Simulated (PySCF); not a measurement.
A molecule has these computed properties:

```
Quantity                                                                                                    Value
-----------------------------------------------------------------------------------------------------  ----------
mean static polarisability (CAM-B3LYP/def2-TZVPD, PySCF; gas phase, geometry B3LYP-D3(BJ)/def2-TZVPD)  49.2 bohr³
highest occupied level (HF/def2-TZVPD, PySCF; gas phase, geometry B3LYP-D3(BJ)/def2-TZVPD)              -10.11 eV
orbital gap (CAM-B3LYP/def2-TZVPD, PySCF; gas phase, geometry B3LYP-D3(BJ)/def2-TZVPD)                    7.76 eV
dipole moment (CAM-B3LYP/def2-TZVPD, PySCF; gas phase, geometry B3LYP-D3(BJ)/def2-TZVPD)                   0.00 D
mean static polarisability (M06-2X/def2-TZVPD, PySCF; gas phase, geometry B3LYP-D3(BJ)/def2-TZVPD)     49.3 bohr³
highest occupied level (r2SCAN/def2-TZVPD, PySCF; gas phase, geometry B3LYP-D3(BJ)/def2-TZVPD)           -7.39 eV
orbital gap (r2SCAN/def2-TZVPD, PySCF; gas phase, geometry B3LYP-D3(BJ)/def2-TZVPD)                       4.07 eV
highest occupied level (CAM-B3LYP/def2-TZVPD, PySCF; gas phase, geometry B3LYP-D3(BJ)/def2-TZVPD)        -9.24 eV
orbital gap (HF/def2-TZVPD, PySCF; gas phase, geometry B3LYP-D3(BJ)/def2-TZVPD)                          10.66 eV
```

Task: Identify it.
A) H6BP (SMILES B.P)
B) H4P+ (SMILES [PH4+])
C) P2 (SMILES P#P)
D) H3P (SMILES P)

Result: C, P2 (SMILES P#P). The others differ: H4P+ (SMILES [PH4+]) has mean static polarisability 20.6 bohr³ (M06-2X/def2-TZVPD, PySCF; gas phase, geometry TPSSh-D3(BJ)/def2-TZVPD) and mean static polarisability 20.8 bohr³ (CAM-B3LYP/def2-TZVPD, PySCF); H3P (SMILES P) has orbital gap 7.06 eV (r2SCAN/def2-TZVPD, PySCF; gas phase, geometry PBE0-D3(BJ)/def2-TZVPD) and mean static polarisability 30.1 bohr³ (M06-2X/def2-TZVPD, PySCF; gas phase, geometry PBE0-D3(BJ)/def2-TZVPD); H6BP (SMILES B.P) has dipole moment 4.09 D (CAM-B3LYP/def2-TZVPD, PySCF; gas phase, geometry B3LYP-D3(BJ)/def2-TZVP) and orbital gap 10.42 eV (CAM-B3LYP/def2-TZVPD, PySCF; gas phase, geometry B3LYP-D3(BJ)/def2-TZVP).
